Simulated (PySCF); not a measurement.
Q: What does the GFN2-xTB structure of 1,1-dichloropropane, `CCC(Cl)Cl` look like in three dimensions?

A: 
```
atom  x, y, z in Å
C1    -1.324    0.053   -0.214
C2    -0.053   -0.154    0.601
C3     1.186   -0.047   -0.268
Cl4    1.400    1.613   -0.874
Cl5    2.639   -0.513    0.652
H6    -2.194   -0.041    0.430
H7    -1.398   -0.690   -1.004
H8    -1.332    1.041   -0.666
H9     0.006    0.586    1.401
H10   -0.060   -1.146    1.056
H11    1.136   -0.700   -1.141
```

Any rigid rotation of these coordinates is as good. Atoms count from 1 in this order. Of the pairs four or more bonds apart, Cl4···H8 is among the closest relative to their van der Waals radii: 2.80 Å, 95 % of the sum of Bondi's values.

Bonds between heavy atoms (Å): C1–C2 1.524, C2–C3 1.517, C3–Cl4 1.780, C3–Cl5 1.782.

Computed geometry: GFN2-xTB, gas phase.

Point group: C1 (no symmetry element, even within 0.4 Å). Not checked by GFN2-xTB frequencies. The numbers are those of one conformer (C1–C2–C3–Cl4 67°).

The PBE0/pcSseg-1 NMR shielding run behind this (11 atoms in its input) needed 8.1 s of wall time on one thread of Arm Neoverse V2, with a peak memory of 0.64 GiB. The host was shared with other jobs, which can slow a run.
